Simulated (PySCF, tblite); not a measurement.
# C4H6N2: protonation, part 3 of 4

tblite 0.8.0 and PySCF 2.14.0. Atoms count from 0. Earlier steps stand in the parts before.

## 20. Geometry optimisation with GFN2-xTB

This step treats C4H7N2+, `CC1=N[NH2+]C=C1`.

What the job is given:

```
{"job": {"kind": "relax", "xc": "GFN2-xTB", "basis": "xTB"}, "charge": 1, "multiplicity": 1}
C      1.915700    -0.002600     0.180600
C      0.400000    -0.027500     0.098800
C     -0.421200     0.399300    -0.922300
C     -1.718300     0.151400    -0.499200
N     -1.574500    -0.426700     0.755200
N     -0.312600    -0.537600     1.116800
H      2.238100    -0.379100     1.144600
H      2.364000    -0.599200    -0.605200
H      2.289400     1.023100     0.067200
H     -0.162700     0.856400    -1.867200
H     -2.700300     0.294300    -0.935400
H     -2.312300    -0.749200     1.362500
H     -1.656700    -1.329100     0.259900
```

What it wrote:

```text
step      E/eV     max force
  0    -474.18590    3.792
  1    -474.73201    2.106
  2    -474.94150    1.622
  3    -475.10097    1.212
  4    -475.18781    1.215
  5    -475.27381    0.965
  6    -475.33616    0.812
  7    -475.39560    0.827
  8    -475.45423    0.685
  9    -475.49637    0.459
 10    -475.52831    0.448
 11    -475.54854    0.353
 12    -475.56648    0.384
 13    -475.58324    0.425
 14    -475.59414    0.342
 15    -475.60310    0.239
 16    -475.61010    0.217
 17    -475.61750    0.320
 18    -475.62405    0.295
 19    -475.62835    0.160
 20    -475.63064    0.111
 21    -475.63191    0.063
 22    -475.63250    0.058
 23    -475.63283    0.043
 24    -475.63311    0.037
 25    -475.63336    0.037
 26    -475.63356    0.032
 27    -475.63372    0.032
 28    -475.63385    0.031
 29    -475.63396    0.027
 30    -475.63404    0.024
 31    -475.63411    0.024
 32    -475.63417    0.024
 33    -475.63425    0.026
 34    -475.63432    0.022
 35    -475.63440    0.022
 36    -475.63449    0.025
 37    -475.63458    0.022
 38    -475.63466    0.028
 39    -475.63472    0.030
 40    -475.63480    0.028
 41    -475.63489    0.024
 42    -475.63497    0.029
 43    -475.63503    0.019
 44    -475.63507    0.018
 45    -475.63511    0.016
 46    -475.63515    0.023
 47    -475.63521    0.027
 48    -475.63528    0.026
 49    -475.63536    0.028
 50    -475.63546    0.032
 51    -475.63560    0.034
 52    -475.63576    0.034
 53    -475.63594    0.029
 54    -475.63614    0.037
 55    -475.63633    0.044
 56    -475.63651    0.039
 57    -475.63663    0.024
 58    -475.63670    0.020
 59    -475.63675    0.022
 60    -475.63680    0.018
 61    -475.63684    0.017
 62    -475.63687    0.019
 63    -475.63690    0.010
 64    -475.63691    0.009
```

The steps of the relaxation: (not every step is listed)

```
step  energy from step 0 (eV)  largest force (eV/Å)
   0                   0.0000                3.7925
   1                  -0.5461                2.1055
   2                  -0.7556                1.6223
   3                  -0.9151                1.2124
   4                  -1.0019                1.2154
   5                  -1.0879                0.9654
   6                  -1.1503                0.8124
   7                  -1.2097                0.8272
   8                  -1.2683                0.6851
  13                  -1.3973                0.4249
  18                  -1.4382                0.2946
  23                  -1.4469                0.0435
  28                  -1.4479                0.0307
  33                  -1.4484                0.0256
  38                  -1.4488                0.0281
  43                  -1.4491                0.0192
  48                  -1.4494                0.0260
  53                  -1.4500                0.0294
  58                  -1.4508                0.0195
  59                  -1.4509                0.0216
  60                  -1.4509                0.0179
  61                  -1.4509                0.0172
  62                  -1.4510                0.0192
  63                  -1.4510                0.0105
  64                  -1.4510                0.0094
```

Distances of close pairs at the start and the end, largest changes first:

```
  bond  before (Å)  after (Å)  change (Å)
 N4–N5       1.317      1.422      +0.105
 C1–C2       1.378      1.471      +0.093
 C3–N4       1.389      1.466      +0.077
 C1–N5       1.343      1.286      -0.058
 C2–C3       1.387      1.332      -0.054
 C0–C1       1.518      1.465      -0.053
N4–H11       1.009      1.035      +0.026
C3–H10       1.084      1.072      -0.012
```

The next job starts from the end point, and lists it.

## 21. Vibrational analysis with GFN2-xTB

What the job is given:

```
{"job": {"kind": "ir", "xc": "GFN2-xTB", "basis": "xTB"}, "charge": 1, "multiplicity": 1}
C      1.900955     0.035838     0.188325
C      0.444281    -0.108606     0.132067
C     -0.428523     0.435620    -0.919844
C     -1.675342     0.090011    -0.602222
N     -1.613002    -0.674600     0.646548
N     -0.241781    -0.739512     1.017512
H      2.296760    -0.449126     1.075586
H      2.352173    -0.403237    -0.701620
H      2.169584     1.092313     0.193761
H     -0.092977     0.999237    -1.767864
H     -2.622707     0.267626    -1.072460
H     -2.152090    -0.238208     1.414295
H     -1.988773    -1.633965     0.552022
```

What it wrote:

```text
mode    cm-1     km/mol
  1     118.3      4.92
  2     244.1     21.92
  3     313.0      9.81
  4     382.4     52.66
  5     593.6      0.08
  6     647.7      1.68
  7     749.2     48.40
  8     807.0      3.20
  9     837.3      0.97
 10     907.2      2.68
 11     914.0      1.78
 12     922.8     18.63
 13     949.8     46.26
 14     986.1     12.95
 15    1000.9     10.63
 16    1017.7     18.28
 17    1067.6      3.69
 18    1152.3     63.45
 19    1178.4     45.43
 20    1315.8     37.23
 21    1374.1    146.13
 22    1398.4     79.53
 23    1411.7     23.47
 24    1412.8     45.10
 25    1560.6     13.84
 26    1640.1     81.98
 27    3005.6      1.83
 28    3022.0      6.74
 29    3077.0      0.85
 30    3110.0     98.84
 31    3139.7    112.43
 32    3160.8     21.99
 33    3181.5     11.40
ZPE 278.727  H(298)-E 296.220  G(298)-E 202.918 kJ/mol  S 312.94 J/(mol K)
```

The strongest bands and the atoms that carry them (share of the mass-weighted mode):

```
cm⁻¹  km/mol                                  atoms
 382    52.7   H11 20 %, H12 20 %, C3 18 %, N5 15 %
 749    48.4                               H10 59 %
1152    63.5  H10 27 %, H12 15 %, H11 15 %, H9 10 %
1374   146.1              H7 32 %, H8 32 %, C0 21 %
1398    79.5                     H11 45 %, H12 45 %
1640    82.0     C1 38 %, C2 20 %, N5 19 %, C3 17 %
3110    98.8                     H12 46 %, H11 46 %
3140   112.4                     H11 48 %, H12 48 %
```

## 22. Optimising the geometry at PBE0-D3(BJ)/def2-SVP

This step treats C4H7N2+, `CC1=N[NH2+]C=C1`.

The job, as its differences from that of step 21:

```diff
@@ -1,2 +1,2 @@
-{"job": {"kind": "ir", "xc": "GFN2-xTB", "basis": "xTB"}, "charge": 1, "multiplicity": 1}
+{"job": {"xc": "PBE0", "basis": "def2-SVP", "d3": "d3bj", "grid": 1, "kind": "geom"}, "charge": 1, "multiplicity": 1}
 C      1.900955     0.035838     0.188325
```

What it wrote:

```text
step   0  E = -265.33584869  max force = 0.024084
step   1  E = -265.33798998  max force = 0.003110
step   2  E = -265.33803116  max force = 0.000274
step   3  E = -265.33803237  max force = 0.000090
optimisation converged
```

Run time: 18 s. Hardware: 1 thread of Arm Neoverse V1, shared host; peak memory 0.51 GiB.

Along the way:

```
step  energy from step 0 (eV)  largest force component (eV/Å)
   0                   0.0000                          1.2384
   1                  -0.0583                          0.1599
   2                  -0.0594                          0.0141
   3                  -0.0594                          0.0046
```

Distances of close pairs at the start and the end, largest changes first:

```
  bond  before (Å)  after (Å)  change (Å)
 C2–H9       1.072      1.090      +0.018
C3–H10       1.072      1.090      +0.018
 N4–N5       1.422      1.438      +0.016
 C0–H8       1.090      1.101      +0.011
 C0–H7       1.090      1.102      +0.011
 C0–C1       1.465      1.476      +0.011
 C0–H6       1.086      1.096      +0.010
 C1–N5       1.286      1.293      +0.007
```

The final coordinates are the input of the step that follows.

```
                         at the end point                value
  point group (found at 0.08 Å tolerance)                   Cs
rotational constants (GHz, main isotopes)  8.201, 3.405, 2.476
```

## 23. Harmonic vibrations (C4H7N2+, CC1=N[NH2+]C=C1): PBE0-D3(BJ)/def2-SVP

What the job is given:

```
{"job": {"xc": "PBE0", "basis": "def2-SVP", "d3": "d3bj", "grid": 2, "kind": "hessian"}, "charge": 1, "multiplicity": 1}
C      1.905174     0.022636     0.189282
C      0.436166    -0.111674     0.133873
C     -0.436858     0.432446    -0.923704
C     -1.688246     0.095912    -0.606734
N     -1.604719    -0.655854     0.642304
N     -0.227563    -0.743065     1.046306
H      2.307983    -0.471196     1.081195
H      2.354527    -0.419722    -0.713894
H      2.181814     1.088768     0.199436
H     -0.111741     1.000745    -1.794904
H     -2.656985     0.270492    -1.074992
H     -2.135919    -0.216580     1.414052
H     -1.973671    -1.618995     0.558842
```

What it wrote:

```text
coarse grid: 10808 points
cycle   1  E = -265.2458172852  dE =  1.202e+00  |g| = 4.833e-01  |ddm| = 3.806e+00
cycle   2  E = -265.1947362842  dE =  5.108e-02  |g| = 6.990e-01  |ddm| = 1.294e+00
cycle   3  E = -265.3053399792  dE = -1.106e-01  |g| = 9.390e-02  |ddm| = 6.848e-01
cycle   4  E = -265.3068047960  dE = -1.465e-03  |g| = 5.420e-02  |ddm| = 1.285e-01
cycle   5  E = -265.3075400772  dE = -7.353e-04  |g| = 8.500e-03  |ddm| = 5.761e-02
cycle   6  E = -265.3075552335  dE = -1.516e-05  |g| = 3.380e-03  |ddm| = 1.002e-02
cycle   7  E = -265.3075577358  dE = -2.502e-06  |g| = 9.343e-04  |ddm| = 3.804e-03
final grid: 104424 points
cycle   8  E = -265.3380436954  dE = -2.594e-05  |g| = 6.036e-03  |ddm| = 2.050e-02
cycle   9  E = -265.3380436785  dE =  1.692e-08  |g| = 6.270e-03  |ddm| = 1.125e-02
cycle  10  E = -265.3380529450  dE = -9.267e-06  |g| = 1.212e-03  |ddm| = 5.714e-03
cycle  11  E = -265.3380532528  dE = -3.078e-07  |g| = 2.255e-04  |ddm| = 1.258e-03
cycle  12  E = -265.3380532632  dE = -1.033e-08  |g| = 9.432e-05  |ddm| = 2.885e-04
cycle  13  E = -265.3380532651  dE = -1.916e-09  |g| = 2.114e-05  |ddm| = 8.921e-05
cycle  14  E = -265.3380532652  dE = -7.657e-11  |g| = 1.062e-05  |ddm| = 2.609e-05
cycle  15  E = -265.3380532652  dE = -2.740e-11  |g| = 1.368e-06  |ddm| = 1.037e-05
converged SCF energy = -265.3380532652

mode    cm-1
  1     140.0
  2     258.6
  3     344.2
  4     389.7
  5     618.9
  6     655.8
  7     741.6
  8     866.1
  9     905.2
 10     938.9
 11     945.6
 12     975.1
 13     982.4
 14    1016.0
 15    1040.5
 16    1114.4
 17    1210.0
 18    1263.5
 19    1301.2
 20    1363.9
 21    1428.1
 22    1434.6
 23    1438.4
 24    1559.7
 25    1642.2
 26    1732.2
 27    3069.4
 28    3157.2
 29    3213.8
 30    3273.8
 31    3295.0
 32    3387.1
 33    3433.1
ZPE 293.901  H(298)-E 310.784  G(298)-E 218.537 kJ/mol  S 309.40 J/(mol K)
```

It took 3.8 min on 1 thread of Arm Neoverse V1, shared host; peak memory 1.7 GiB.

Zero-point energy 293.90 kJ/mol (xTB gave 278.73).

## 24. Single point (C4H7N2+, CC1=N[NH2+]C=C1): wB97X-D3(BJ)/def2-TZVP

Geometry: PBE0-D3(BJ)/def2-SVP.

The job, as its differences from that of step 23:

```diff
@@ -1,2 +1,2 @@
-{"job": {"xc": "PBE0", "basis": "def2-SVP", "d3": "d3bj", "grid": 2, "kind": "hessian"}, "charge": 1, "multiplicity": 1}
+{"job": {"kind": "sp", "xc": "wB97X", "basis": "def2-TZVP", "d3": "d3bj", "grid": 2}, "charge": 1, "multiplicity": 1}
 C      1.905174     0.022636     0.189282
```

What it wrote:

```text
coarse grid: 10808 points
cycle   1  E = -265.9763927584  dE =  1.555e+00  |g| = 5.767e-01  |ddm| = 2.684e+00
cycle   2  E = -266.0058474993  dE = -2.945e-02  |g| = 5.665e-01  |ddm| = 8.131e-01
cycle   3  E = -266.0657096942  dE = -5.986e-02  |g| = 5.891e-02  |ddm| = 2.916e-01
cycle   4  E = -266.0665162356  dE = -8.065e-04  |g| = 3.023e-02  |ddm| = 9.796e-02
cycle   5  E = -266.0667306052  dE = -2.144e-04  |g| = 7.754e-03  |ddm| = 4.030e-02
cycle   6  E = -266.0667548350  dE = -2.423e-05  |g| = 3.564e-03  |ddm| = 1.436e-02
cycle   7  E = -266.0667589846  dE = -4.150e-06  |g| = 1.368e-03  |ddm| = 4.805e-03
final grid: 104424 points
cycle   8  E = -266.0451136408  dE = -5.055e-05  |g| = 3.040e-03  |ddm| = 4.193e-02
cycle   9  E = -266.0451147829  dE = -1.142e-06  |g| = 2.362e-03  |ddm| = 4.133e-03
cycle  10  E = -266.0451158625  dE = -1.080e-06  |g| = 4.978e-04  |ddm| = 1.411e-03
cycle  11  E = -266.0451159281  dE = -6.567e-08  |g| = 2.326e-04  |ddm| = 5.234e-04
cycle  12  E = -266.0451159438  dE = -1.563e-08  |g| = 5.294e-05  |ddm| = 2.056e-04
cycle  13  E = -266.0451159451  dE = -1.350e-09  |g| = 3.145e-05  |ddm| = 8.543e-05
converged SCF energy = -266.0451159451
```

It took 12 s on 1 thread of Arm Neoverse V1, shared host; peak memory 0.75 GiB.

## 25. Single point (C4H7N2+, CC1=N[NH2+]C=C1): wB97X-D3(BJ)/def2-TZVP in diethylether

Geometry: PBE0-D3(BJ)/def2-SVP.

The job, as its differences from that of step 24:

```diff
@@ -1,2 +1,2 @@
-{"job": {"kind": "sp", "xc": "wB97X", "basis": "def2-TZVP", "d3": "d3bj", "grid": 2}, "charge": 1, "multiplicity": 1}
+{"job": {"kind": "sp", "xc": "wB97X", "basis": "def2-TZVP", "d3": "d3bj", "grid": 2, "solvent": "diethylether"}, "charge": 1, "multiplicity": 1}
 C      1.905174     0.022636     0.189282
```

What it wrote:

```text
final grid: 104424 points
cycle   1  E = -266.1240421687  dE = -1.177e-03  |g| = 2.337e-02  |ddm| = 2.167e-01
cycle   2  E = -266.1241120197  dE = -6.985e-05  |g| = 2.175e-02  |ddm| = 5.875e-02
cycle   3  E = -266.1242128529  dE = -1.008e-04  |g| = 3.009e-03  |ddm| = 1.395e-02
cycle   4  E = -266.1242175450  dE = -4.692e-06  |g| = 1.157e-03  |ddm| = 1.304e-02
cycle   5  E = -266.1242179558  dE = -4.107e-07  |g| = 5.277e-04  |ddm| = 2.504e-03
cycle   6  E = -266.1242180388  dE = -8.300e-08  |g| = 1.364e-04  |ddm| = 8.305e-04
cycle   7  E = -266.1242180494  dE = -1.060e-08  |g| = 5.646e-05  |ddm| = 3.374e-04
cycle   8  E = -266.1242180511  dE = -1.691e-09  |g| = 1.327e-05  |ddm| = 1.155e-04
converged SCF energy = -266.1242180511
```

It took 12 s on 1 thread of Arm Neoverse V1, shared host; peak memory 0.81 GiB.

## 26. Protonation: wB97X-D3(BJ)/def2-TZVP

This step combines the energies above: geometries from PBE0-D3(BJ)/def2-SVP, zero-point and thermal terms from PBE0-D3(BJ)/def2-SVP.

What the job is given:

```
{"job": {"kind": "pa", "geom": {"xc": "PBE0", "basis": "def2-SVP", "d3": "d3bj", "grid": 1}, "hess": 1, "level": {"xc": "wB97X", "basis": "def2-TZVP", "d3": "d3bj", "solvents": ["diethylether"]}}, "charge": 0, "multiplicity": 1}
C      1.899443     0.003530     0.185837
C      0.410752    -0.036201     0.121786
C     -0.438647     0.406873    -0.925528
C     -1.715806     0.136739    -0.478648
N     -1.571301    -0.422826     0.743838
N     -0.301619    -0.535912     1.125547
H      2.237711    -0.384898     1.155617
H      2.352560    -0.608239    -0.610179
H      2.280399     1.029952     0.068430
H     -0.153383     0.859081    -1.872525
H     -2.693375     0.298254    -0.928566
H     -2.303875    -0.742489     1.362614
```

Output (the driver's rows laid out field by field):

```text
protonation site by site, wB97X-D3(BJ)/def2-TZVP // PBE0-D3(BJ)/def2-SVP

row 1
  formula                 C4H7N2
  charge                  1
  multiplicity            1
  smiles                  Cc1cc[nH+][nH]1
  kept                    yes
  pieces                  1
  point_group             C1
  atom                    5
  element                 N
  electronic              958.67
  enthalpy                929.94
  free_energy             900.76
  solution                diethylether 1075.95
  share_gas               1.0
  share_solution          diethylether 1.0

row 2
  formula                 C4H7N2
  charge                  1
  multiplicity            1
  smiles                  CC1=N[NH+]=CC1
  kept                    yes
  pieces                  1
  point_group             Cs
  atom                    2
  element                 C
  electronic              870.61
  enthalpy                848.02
  free_energy             816.94
  solution                diethylether 997.04
  share_gas               2.067e-15
  share_solution          diethylether 1.498e-14

row 3
  formula                 C4H7N2
  charge                  1
  multiplicity            1
  smiles                  CC1=N[NH2+]C=C1
  kept                    yes
  pieces                  1
  point_group             Cs
  atom                    4
  element                 N
  electronic              825.02
  enthalpy                798.95
  free_energy             767.13
  solution                diethylether 954.55
  share_gas               3.882e-24
  share_solution          diethylether 5.391e-22
```

Wall time 17 min (1 thread of Arm Neoverse V1, shared host); peak memory 0.81 GiB.

Energy given off on adding a proton (kJ/mol, gas phase, 298 K for the thermal columns):

```
site          product  electronic  enthalpy  free energy
  N5  Cc1cc[nH+][nH]1       958.7     929.9        900.8
  C2   CC1=N[NH+]=CC1       870.6     848.0        816.9
  N4  CC1=N[NH2+]C=C1       825.0     799.0        767.1
```

Free energies in a continuum (kJ/mol, same sign; the bare proton is left unsolvated, so these are no solution acidities or basicities): diethylether: N5 1076.0, C2 997.0, N4 954.5.

## 27. Single point (C4H6N2): wB97X-D3(BJ)/6-31+G*

Geometry: PBE0-D3(BJ)/def2-SVP.

The job, as its differences from that of step 26:

```diff
@@ -1,2 +1,2 @@
-{"job": {"kind": "pa", "geom": {"xc": "PBE0", "basis": "def2-SVP", "d3": "d3bj", "grid": 1}, "hess": 1, "level": {"xc": "wB97X", "basis": "def2-TZVP", "d3": "d3bj", "solvents": ["diethylether"]}}, "charge": 0, "multiplicity": 1}
+{"job": {"kind": "sp", "xc": "wB97X", "basis": "6-31+G*", "d3": "d3bj", "grid": 2}, "charge": 0, "multiplicity": 1}
 C      1.899443     0.003530     0.185837
```

What it wrote:

```text
coarse grid: 10192 points
cycle   1  E = -265.6569290341  dE =  1.368e+00  |g| = 3.622e-01  |ddm| = 4.329e+00
cycle   2  E = -265.6747516010  dE = -1.782e-02  |g| = 3.166e-01  |ddm| = 1.941e+00
cycle   3  E = -265.6949232212  dE = -2.017e-02  |g| = 5.542e-02  |ddm| = 5.359e-01
cycle   4  E = -265.6957039560  dE = -7.807e-04  |g| = 1.599e-02  |ddm| = 1.643e-01
cycle   5  E = -265.6957744899  dE = -7.053e-05  |g| = 5.332e-03  |ddm| = 5.052e-02
cycle   6  E = -265.6957845963  dE = -1.011e-05  |g| = 1.560e-03  |ddm| = 1.762e-02
cycle   7  E = -265.6957858203  dE = -1.224e-06  |g| = 8.131e-04  |ddm| = 8.678e-03
final grid: 99048 points
cycle   8  E = -265.6382098478  dE = -2.569e-05  |g| = 3.343e-03  |ddm| = 5.942e-02
cycle   9  E = -265.6382113893  dE = -1.542e-06  |g| = 2.901e-03  |ddm| = 1.064e-02
cycle  10  E = -265.6382131572  dE = -1.768e-06  |g| = 4.788e-04  |ddm| = 5.102e-03
cycle  11  E = -265.6382132186  dE = -6.142e-08  |g| = 2.555e-04  |ddm| = 1.305e-03
cycle  12  E = -265.6382132389  dE = -2.030e-08  |g| = 4.751e-05  |ddm| = 9.109e-04
cycle  13  E = -265.6382132400  dE = -1.132e-09  |g| = 2.374e-05  |ddm| = 1.659e-04
converged SCF energy = -265.6382132400
```

Run time: 4.6 s. Hardware: 1 thread of Arm Neoverse V1, shared host; peak memory 0.57 GiB.

## 28. Single point (C4H7N2+, Cc1cc[nH+][nH]1): wB97X-D3(BJ)/6-31+G*

Geometry: PBE0-D3(BJ)/def2-SVP.

What the job is given:

```
{"job": {"kind": "sp", "xc": "wB97X", "basis": "6-31+G*", "d3": "d3bj", "grid": 2}, "charge": 1, "multiplicity": 1}
C      1.923202     0.003901     0.193958
C      0.445180    -0.031362     0.106641
C     -0.422975     0.405128    -0.903483
C     -1.707842     0.122746    -0.466146
N     -1.616343    -0.451654     0.740304
N     -0.326339    -0.542027     1.080475
H      2.289700    -0.376994     1.156047
H      2.362505    -0.603074    -0.611931
H      2.283856     1.034851     0.065275
H     -0.140398     0.872291    -1.843643
H     -2.677074     0.293095    -0.932590
H     -2.355730    -0.784381     1.352926
H     -0.037785    -0.950454     1.965527
```

What it wrote:

```text
coarse grid: 10808 points
cycle   1  E = -265.9889216714  dE =  1.803e+00  |g| = 4.736e-01  |ddm| = 4.266e+00
cycle   2  E = -266.0116749801  dE = -2.275e-02  |g| = 4.534e-01  |ddm| = 2.181e+00
cycle   3  E = -266.0559397619  dE = -4.426e-02  |g| = 5.496e-02  |ddm| = 6.025e-01
cycle   4  E = -266.0566583053  dE = -7.185e-04  |g| = 2.651e-02  |ddm| = 2.085e-01
cycle   5  E = -266.0568211667  dE = -1.629e-04  |g| = 3.647e-03  |ddm| = 5.935e-02
cycle   6  E = -266.0568264977  dE = -5.331e-06  |g| = 1.706e-03  |ddm| = 1.663e-02
final grid: 104424 points
cycle   7  E = -265.9981399800  dE = -2.934e-05  |g| = 3.626e-03  |ddm| = 6.095e-02
cycle   8  E = -265.9981421744  dE = -2.194e-06  |g| = 3.051e-03  |ddm| = 7.989e-03
cycle   9  E = -265.9981440484  dE = -1.874e-06  |g| = 4.554e-04  |ddm| = 3.071e-03
cycle  10  E = -265.9981441248  dE = -7.637e-08  |g| = 3.334e-04  |ddm| = 1.115e-03
cycle  11  E = -265.9981441586  dE = -3.387e-08  |g| = 5.727e-05  |ddm| = 7.719e-04
cycle  12  E = -265.9981441606  dE = -1.969e-09  |g| = 2.540e-05  |ddm| = 2.003e-04
converged SCF energy = -265.9981441606
```

Run time: 4.9 s. Hardware: 1 thread of Arm Neoverse V1, shared host; peak memory 0.57 GiB.

## 29. Single point (C₄H₆N₂): wB97X-D3(BJ)/6-31+G* in cyclohexane

Geometry: PBE0-D3(BJ)/def2-SVP.

What the job is given:

```
{"job": {"kind": "sp", "xc": "wB97X", "basis": "6-31+G*", "d3": "d3bj", "grid": 2, "solvent": "cyclohexane"}, "charge": 0, "multiplicity": 1}
C      1.899443     0.003530     0.185837
C      0.410752    -0.036201     0.121786
C     -0.438647     0.406873    -0.925528
C     -1.715806     0.136739    -0.478648
N     -1.571301    -0.422826     0.743838
N     -0.301619    -0.535912     1.125547
H      2.237711    -0.384898     1.155617
H      2.352560    -0.608239    -0.610179
H      2.280399     1.029952     0.068430
H     -0.153383     0.859081    -1.872525
H     -2.693375     0.298254    -0.928566
H     -2.303875    -0.742489     1.362614
```

What it wrote:

```text
final grid: 99048 points
cycle   1  E = -265.6428335906  dE = -2.174e-04  |g| = 1.309e-02  |ddm| = 4.387e-01
cycle   2  E = -265.6428438845  dE = -1.029e-05  |g| = 1.297e-02  |ddm| = 1.033e-01
cycle   3  E = -265.6428819024  dE = -3.802e-05  |g| = 1.572e-03  |ddm| = 2.673e-02
cycle   4  E = -265.6428830061  dE = -1.104e-06  |g| = 6.946e-04  |ddm| = 1.260e-02
cycle   5  E = -265.6428832834  dE = -2.772e-07  |g| = 2.234e-04  |ddm| = 6.700e-03
cycle   6  E = -265.6428833065  dE = -2.313e-08  |g| = 1.019e-04  |ddm| = 1.055e-03
cycle   7  E = -265.6428833120  dE = -5.457e-09  |g| = 3.454e-05  |ddm| = 8.091e-04
converged SCF energy = -265.6428833120
```

It took 4.6 s on 1 thread of Arm Neoverse V1, shared host; peak memory 0.64 GiB.

(Continued in part 4 of 4.)
